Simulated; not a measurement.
Run this with the DFT code, driven from Python and show what comes out.

`dimer.py`:
```python
"""Interaction energy of two CH2S2 molecules, with the counterpoise correction."""

import dft as az

FIRST = [
    ("S", (-1.4126, 0.4319, 0.8102)),
    ("C", (-0.3799, -0.4357, -0.0885)),
    ("S", (1.2203, 0.1289, -0.4318)),
    ("H", (-0.5582, -1.4102, -0.5067)),
    ("H", (1.1303, 1.2851, 0.2169)),
]
SECOND = [
    ("S", (3.0569, -0.7984, -3.4033)),
    ("C", (3.7434, 0.5827, -2.9051)),
    ("S", (3.5323, 2.0658, -3.7729)),
    ("H", (4.3334, 0.7199, -2.0167)),
    ("H", (2.7731, 1.5795, -4.749)),
]

def energy(atoms, ghosts=()):
    molecule = az.Crystal.molecule()
    for symbol, xyz in atoms:
        molecule = molecule.atom(symbol, xyz)
    calc = (
        molecule.calculation()
        .basis(gaussian="def2-SVPD")
        .functional("PBE", dispersion="d4")
    )
    deck = calc.input()
    if ghosts:
        deck = deck.set(az.key.basis.gaussian.ghost_atoms, [{"symbol": s, "position_ang": list(xyz)} for s, xyz in ghosts])
    return az.Session.from_dict(deck).plan().execute().report["free_energy_ev"]

# monomers in their own basis and in the basis of the dimer
both = energy(FIRST + SECOND)
alone = energy(FIRST) + energy(SECOND)
ghosted = energy(FIRST, SECOND) + energy(SECOND, FIRST)
print(f"dimer {both:.6f} eV")
print(f"interaction, uncorrected   {23.060548 * (both - alone):8.3f} kcal/mol")
print(f"interaction, counterpoise  {23.060548 * (both - ghosted):8.3f} kcal/mol")
print(f"basis-set superposition    {23.060548 * (alone - ghosted):8.3f} kcal/mol")
```

```console
$ python dimer.py
dimer -45443.905044 eV
interaction, uncorrected     -1.351 kcal/mol
interaction, counterpoise    -0.529 kcal/mol
basis-set superposition       0.823 kcal/mol
```

Uncorrected it is -1.351 kcal/mol, with the counterpoise correction -0.529 kcal/mol; the difference, 0.822 kcal/mol, is the superposition error.

The settings weren't tested for convergence. The dimer is a generated trial pose of unrelaxed monomers, not a minimum, so the figure is no binding energy, and the basis set is small. Timing: 8.1 s on 1 thread of AMD EPYC 9B45 (Zen 5) (shared host), peak memory 0.34 GiB.
